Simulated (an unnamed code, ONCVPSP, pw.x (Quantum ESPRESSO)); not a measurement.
Equation-of-state test of one ONCV potential (Cu)

ONCVPSP 4.0.1.1 (patched build) input, shortened (lines: element, Z, core and valence counts, functional; n l f; lmax; l rc ep ncon nbas qcut; lloc lpopt rc5 dvloc0; l nproj debl; icmod fcfact rcfact), PBE, scalar-relativistic:

```
  Cu 29.00    3    5        4      upf
    1    0    2.00
    2    0    2.00
    2    1    6.00
    3    0    2.00
    3    1    6.00
    3    2   10.00
    4    0    0.75
    4    1    0.25
    2
    0    1.40    0.00    3    7   10.30
    1    1.25    0.00    5    8   13.10
    2    1.60    0.00    4    9   10.60
    4    5    1.20    0.00
    0    3    3.20
    1    2    1.60
    2    1    2.00
    2    0.40    1.00
```

Atomic tests: cutoffs needed: 46 Ha and 54 Ha (the cutoffs (Ha) at which the residual kinetic energy of the hardest occupied pseudo-wave falls to 1 and 0.1 mHa per electron); ghost test: no bound ghost flagged; no localised positive-energy state flagged; configuration tests: 2 of 4 tests not solved or not reliable.

Crystal test: bcc Cu in pw.x 7.5, no spin, 16³ k-points, Fermi–Dirac smearing 0.01 Ry, cutoffs 130/520 Ry. The reference is all-electron LAPW (unnamed code) with the same functional, mesh and smearing; V0 and B0 come from Birch–Murnaghan fits to the pressures at five volumes. Errors are pseudo minus all-electron; Δ is the rms difference of the E(V) curves that follow from these fits, minima aligned, over ±6 % about the mean V0. Mesh and smearing are coarse, so the numbers serve the comparison and aren't converged zero-temperature values; the lattice is a test structure that the element need not adopt.

| V (Å³/atom) | P all-electron (GPa) | P pseudo (GPa) |
| --- | --- | --- |
| 11.418 | 7.97 | -47.58 |
| 11.719 | 3.63 | -84.37 |
| 12.019 | -0.10 | -117.21 |
| 12.319 | -3.30 | -143.75 |
| 12.620 | -6.04 | -162.77 |

All-electron: a0 = 2.885 Å (V0 = 12.01 Å³/atom), B0 = 138.4 GPa.

Pseudopotential: converged, but broken (pressure over 100 GPa off). The pressure does not cross zero within the volumes sampled, so no fit is given. The free energy does not fall steadily as the cutoff rises, most likely since the density grid, which shrinks with it, is too coarse for the model core; the lower cutoffs are not converged. Atomic configuration tests: 2 of 4 tests not solved or not reliable. A pressure error of this size marks a broken potential; the numbers have no physical meaning.

Task: At the middle volume, how do free energy and pressure move when the wave cutoff is lowered (ecutrho kept at four times it)?

Result:

```json
{"cutoff (Ry)": "58", "shift of F (meV/atom)": "+14261.9", "shift of P (GPa)": "-1185.17"}
{"cutoff (Ry)": "78", "shift of F (meV/atom)": "-890.5", "shift of P (GPa)": "+32.30"}
{"cutoff (Ry)": "104", "shift of F (meV/atom)": "-37.8", "shift of P (GPa)": "+8.01"}
```

The run at the middle volume (145 k-points, 8 iterations) took about 1.7 min on one core of a shared host (Neoverse-N1, 64 threads, 124 GiB, load 46).
